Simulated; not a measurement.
Saddle point of CH$_{3}$NOS, closed shell (CH₃NOS ([NH][C]([OH])[SH]) → CH₃NOS ([NH2][C]([O])[SH]); bonds formed: H1–N5; bonds broken: H1–O2), PBE0-D4/def2-TZVP structure:

H1  (1.045, -0.528, -1.032)
O2  (0.839, -1.048, 0.147)
C3  (0.027, -0.061, 0.047)
S4  (-1.090, 0.413, 1.292)
N5  (0.197, 0.491, -1.119)
H6  (-0.713, -0.557, 2.139)
H7  (-0.306, 1.290, -1.474)
(Å)

Energies are electronic, without zero-point energy. Barriers and step energies count from the start structure reached by relaxing down the imaginary mode; all methods use the PBE0-D4 structures, on which another method's saddle can fall below an end. Computed with an electronic-structure code (basis: def2-TZVPP, with def2-QZVPP for the basis limit); correlated methods freeze the cores. B3LYP uses VWN-RPA correlation. Extrapolation: Hartree–Fock as exp(−7.88 √X), correlation as X^−2.97.

```
      method  barrier (kJ/mol)  step energy (kJ/mol)
       SPW92              99.2                 -67.7
      PBE-D4             114.6                 -68.6
     BLYP-D4             125.9                 -68.7
   r2SCAN-D4             127.7                 -69.2
      B97M-V             141.8                 -66.1
     PBE0-D4                 ?                 -67.4
    B3LYP-D4             138.2                 -67.9
  r2SCAN0-D4             139.2                 -67.7
    BHLYP-D4             158.0                 -66.8
CAM-B3LYP-D4                 ?                 -67.2
     wB97X-V             140.3                 -66.1
     wB97M-V             139.4                 -63.0
      B2PLYP             137.3                 -66.5
    PBE-QIDH             138.2                 -65.8
  RPA on PBE             139.4                 -57.3
          HF                 ?                 -66.9
         MP2             133.4                 -62.6
        CCSD             153.4                 -58.7
     CCSD(T)             143.4                 -58.6
```

Problem. Fill in the withheld barriers. (Judge from chemistry; the value comes from the calculation.)

Solution. By the calculation: PBE0-D4 131.5; HF 191.2; CAM-B3LYP-D4 139.9 kJ/mol. Each is the energy of the saddle less that of the start structure, by the same method.

For comparison, the barrier by CCSD(T) at an estimated basis limit (MP2 extrapolated from triple and quadruple zeta, plus CCSD(T) − MP2 in triple zeta) is 142.2 kJ/mol.

The T1 diagnostic stays at or below 0.018.

Labels in which every atom is bracketed show which atoms are joined, not bond orders.

For scale, one of the runs: CCSD(T)/def2-TZVPP, 177 basis functions, launched by `dft run in.yaml --threads 2 --pin off --events-out ev --progress --plain --max-ram 4352MiB`. Time: 41 s of wall clock on 2 CPU threads of an Arm Neoverse V1; the host was shared. Peak host memory: 1.7 GiB.
